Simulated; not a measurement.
Donors bound to Ga(H)3. Gas-phase values, no solvent. One relaxed conformer stands for each flexible species; it need not be the lowest. Strings in code marks are SMILES.

Quantity: vertical ionisation energy (energy after one electron is removed minus that of the parent at the parent's geometry), in eV.

A: [Ga(H)3(CH3CN)]
B: `CSC`
C: `COC`

**Question.** Put the candidates in order of vertical ionisation energy (energy after one electron is removed minus that of the parent at the parent's geometry), lowest first, for frozen-core MP2/cc-pVTZ // PBE0-D3(BJ)/def2-SVP.

**Answer.** B (8.73 eV), A (9.87 eV), C (10.45 eV)
